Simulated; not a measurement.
Job for the program: R-wB97X-V/def2-TZVPP on C2H6O (SMILES CCO), a point of a torsion scan.

Input:
```yaml
crystal:
  periodic: [false, false, false]
  atoms:
    - {symbol: C, position_ang: [-0.93856409, 0.27503113, 0.05283364]}
    - {symbol: C, position_ang: [0.41546511, -0.36533394, -0.22323156]}
    - {symbol: O, position_ang: [1.44530923, 0.48986801, 0.24113264]}
    - {symbol: H, position_ang: [-1.73463898, -0.34980862, -0.34264823]}
    - {symbol: H, position_ang: [-0.98204476, 1.25286421, -0.41832550]}
    - {symbol: H, position_ang: [-1.07971967, 0.40176139, 1.12300784]}
    - {symbol: H, position_ang: [0.46613198, -1.34183638, 0.27204152]}
    - {symbol: H, position_ang: [0.54102390, -0.52358726, -1.30418040]}
    - {symbol: H, position_ang: [2.14161875, -0.02749811, 0.65237635]}
basis:
  gaussian:
    orbitals: def2-TZVPP
hamiltonian:
  xc: {name: wB97X-V}
scf: {lower_state_search: off}
```

Task: Give the final energy of this run.

Result: -155.0538 hartree.
